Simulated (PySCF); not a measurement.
Isomers of C4H5FO, mass 88.032 u with the commonest isotopes. Level of theory: PBE0-D3(BJ)/def2-SVP geometry optimisation, gas phase in PySCF 2.14.0. One conformer each, none proved a minimum here; rigid rotors.

**Question.** Order these by rotational constant C, smallest first.
A. `[OH:1][C@H:2]1[CH2:3][CH:4]=[C:5]1[F:6]` with H–O1–C2–C3 -171°
B. `[CH3:1][C:2]1=[C:3]([F:4])[C@@H:5]1[OH:6]` with C3–C5–O6–H -172°
C. `[CH2:1]=[C:2]([CH:3]=[O:4])[CH2:5][F:6]` with C1–C2–C3–O4 180°, C1–C2–C5–F6 0°
D. `[F:1][C@@H:2]1[CH:3]=[CH:4][O:5][CH2:6]1` with F1–C2–C3–C4 -106°, C3–C4–O5–C6 -5°, C4–O5–C6–C2 13°, F1–C2–C6–O5 103°

**Answer.** C (1855 MHz), B (1993 MHz), A (2364 MHz), D (2775 MHz).

**Question.** Order these by rotational constant A, smallest first.
A. `[CH2:1]=[C:2]([CH:3]=[O:4])[CH2:5][F:6]` with C1–C2–C3–O4 180°, C1–C2–C5–F6 0°
B. `[OH:1][C@H:2]1[CH2:3][CH:4]=[C:5]1[F:6]` with H–O1–C2–C3 -171°
C. `[CH3:1][C:2]1=[C:3]([F:4])[C@@H:5]1[OH:6]` with C3–C5–O6–H -172°
D. `[F:1][C@@H:2]1[CH:3]=[CH:4][O:5][CH2:6]1` with F1–C2–C3–C4 -106°, C3–C4–O5–C6 -5°, C4–O5–C6–C2 13°, F1–C2–C6–O5 103°

**Answer.** C (3864 MHz), B (5264 MHz), A (6507 MHz), D (6863 MHz).

**Question.** Order these by radius of gyration √(Σ m r²/M), smallest first.
A. `[CH2:1]=[C:2]([CH:3]=[O:4])[CH2:5][F:6]` with C1–C2–C3–O4 180°, C1–C2–C5–F6 0°
B. `[CH3:1][C:2]1=[C:3]([F:4])[C@@H:5]1[OH:6]` with C3–C5–O6–H -172°
C. `[OH:1][C@H:2]1[CH2:3][CH:4]=[C:5]1[F:6]` with H–O1–C2–C3 -171°
D. `[F:1][C@@H:2]1[CH:3]=[CH:4][O:5][CH2:6]1` with F1–C2–C3–C4 -106°, C3–C4–O5–C6 -5°, C4–O5–C6–C2 13°, F1–C2–C6–O5 103°

**Answer.** D (1.499 Å), C (1.590 Å), B (1.731 Å), A (1.764 Å).

```json
{"SMILES": "O[C@H]1CC=C1F", "point group": "C1", "Ia (u·Å²)": "96.01", "Ib (u·Å²)": "135.27", "Ic (u·Å²)": "213.77", "κ": "-0.05", "μa (D)": "0.07", "μb (D)": "0.01", "μc (D)": "0.96"}
{"SMILES": "F[C@@H]1C=COC1", "point group": "C1", "Ia (u·Å²)": "73.63", "Ib (u·Å²)": "140.05", "Ic (u·Å²)": "182.15", "κ": "-0.59", "μa (D)": "0.77", "μb (D)": "0.12", "μc (D)": "1.42"}
{"SMILES": "C=C(C=O)CF", "point group": "Cs", "Ia (u·Å²)": "77.67", "Ib (u·Å²)": "197.95", "Ic (u·Å²)": "272.44", "κ": "-0.70", "μa (D)": "0.36", "μb (D)": "1.91", "μc (D)": "0.02"}
{"SMILES": "CC1=C(F)[C@@H]1O", "point group": "C1", "Ia (u·Å²)": "130.78", "Ib (u·Å²)": "143.37", "Ic (u·Å²)": "253.61", "κ": "0.64", "μa (D)": "2.49", "μb (D)": "0.41", "μc (D)": "1.18"}
```

Cost: 4 timed runs behind this (PBE0-D3(BJ)/def2-SVP geometry optimisation; inputs of 11 atoms) needed 17 to 47 s of wall time each, on one thread of Arm Neoverse V1 (where recorded). Some hosts were shared with other jobs, which can slow a run.
